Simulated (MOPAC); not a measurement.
# MNDO run of BH2O (SMILES [BH]O)

Aim: a structure relaxation of BH2O. 

Program for the calculation: MOPAC 23.2.5.

13 further runs of the same task are left out: 13 set aside as unsound or not needed.

### Step 1. The structure to begin with

The species is BH2O (4 atoms), meant as a doublet with charge 0. SMILES: `[BH]O`. All atoms were displaced at random from a relaxed shape. The run starts from this shape.

Bond lengths: B1–O2 1.357 Å, B1–H3 1.194 Å, O2–H4 0.976 Å. Angles: B1–O2–H4 113.8°, O2–B1–H3 119.0°.

### Step 2. A structure relaxation at MNDO

The input, calc.mop:

```
MNDO DISP DOUBLET UHF EF MULLIK CYCLES=300 GNORM=0.05 GRADIENTS THREADS=1 AUX(PRECISION=6)
optimise of BH2O

B     -0.005048    -0.501169     0.397904
O      0.114462     0.564594    -0.433270
H     -1.075753    -1.011709     0.533896
H      1.023318     0.913187    -0.499090
```

On the command line:

```sh
$ mopac calc.mop
```

calc.out:

```text
MOPAC v23.2.5
MNDO CALCULATION RESULTS
[...]
 *  GNORM      - EXIT WHEN GRADIENT NORM DROPS BELOW 0.050
[...]
           Empirical Formula: H2 O B  =     4 atoms
      MOLECULAR POINT GROUP   :   Cs
[...]
 CYCLE:     1 TIME:   0.000 TIME LEFT:  2.00D  GRAD.:    99.093 HEAT: -33.25717
[...]
 CYCLE:    20 TIME:   0.000 TIME LEFT:  2.00D  GRAD.:     0.064 HEAT: -36.12269
[...]
     SCF FIELD WAS ACHIEVED
[...]
                              SUM =        -36.12269 KCAL/MOL = FINAL HEAT OF FORMATION
          TOTAL ENERGY            =       -420.54938 EV
          ELECTRONIC ENERGY       =       -739.37497 EV
          CORE-CORE REPULSION     =        318.82559 EV
          COSMO AREA              =         64.51 SQUARE ANGSTROMS
          COSMO VOLUME            =         46.44 CUBIC ANGSTROMS
          GRADIENT NORM           =          0.06445          =       0.03223 PER ATOM
          IONIZATION POTENTIAL    =          8.868470 EV
          ALPHA SOMO LUMO (EV)    =         -8.868  2.212
          BETA  SOMO LUMO (EV)    =        -14.224  0.434
          NO. OF ALPHA ELECTRONS  =          6
          NO. OF BETA  ELECTRONS  =          5
          MOLECULAR WEIGHT        =         28.8252         POINT GROUP:  Cs
[...]
                             CARTESIAN COORDINATES
   1    B       -0.028760299    -0.481547433     0.373727200
   2    O        0.135355978     0.548301255    -0.416900950
   3    H       -1.050652060    -1.029768614     0.562007949
   4    H        0.992627389     0.931900898    -0.513242107
           Empirical Formula: H2 O B  =     4 atoms
      MOLECULAR POINT GROUP   :   Cs
[...]
              NET ATOMIC CHARGES AND DIPOLE CONTRIBUTIONS
  ATOM NO.   TYPE          CHARGE      No. of ELECS.   s-Pop       p-Pop
    1          B           0.030498        2.9695     1.46921     1.50029
    2          O          -0.226935        6.2269     1.73521     4.49173
    3          H          -0.040203        1.0402     1.04020
    4          H           0.236640        0.7634     0.76336
 DIPOLE           X         Y         Z       TOTAL
 POINT-CHG.     1.179     0.590    -0.183     1.331
 HYBRID         0.190     0.395    -0.272     0.516
 SUM            1.369     0.985    -0.455     1.747
[...]
                    (S**2)  =    0.754232
[...]
 * JOB ENDED NORMALLY *
[...]
```

Run time: 0.04 s. Hardware: 1 thread of Arm Neoverse V1, shared host.

The path in brief:

```
step  energy from the first frame kept (eV)  largest force (eV/Å)
   0                                 0.0000                2.8276
   1                                -0.0896                1.6608
   2                                -0.1135                0.8388
   3                                -0.1220                0.3078
   4                                -0.1241                0.1114
   5                                -0.1242                0.0161
   6                                -0.1243                0.0050
   7                                -0.1243                0.0037
   8                                -0.1243                0.0027
   9                                -0.1243                0.0025
  10                                -0.1243                0.0026
  11                                -0.1243                0.0021
  12                                -0.1243                0.0020
  13                                -0.1243                0.0021
  14                                -0.1243                0.0022
  15                                -0.1243                0.0020
  16                                -0.1243                0.0020
  17                                -0.1243                0.0020
  18                                -0.1243                0.0020
  19                                -0.1243                0.0020
```

After the run. Bond lengths: B1–O2 1.309 Å, B1–H3 1.175 Å, O2–H4 0.944 Å. Angles: B1–O2–H4 119.7°, O2–B1–H3 125.0°.

### Step 3. What came out

Level: MNDO.

```
                  quantity           value
   total energy at the end    -15.45490 Eh
             dipole moment          1.75 D
HOMO energy (over α and β)        -8.87 eV
LUMO energy (over α and β)         0.43 eV
         heat of formation  -36.1 kcal/mol
                      ⟨S²⟩           0.754
```

What this shows: At the final geometry: Bond lengths: B1–O2 1.309 Å, B1–H3 1.175 Å, O2–H4 0.944 Å. Angles: B1–O2–H4 119.7°, O2–B1–H3 125.0°. The optimisation took 19 steps and changed the energy by -0.124 eV.
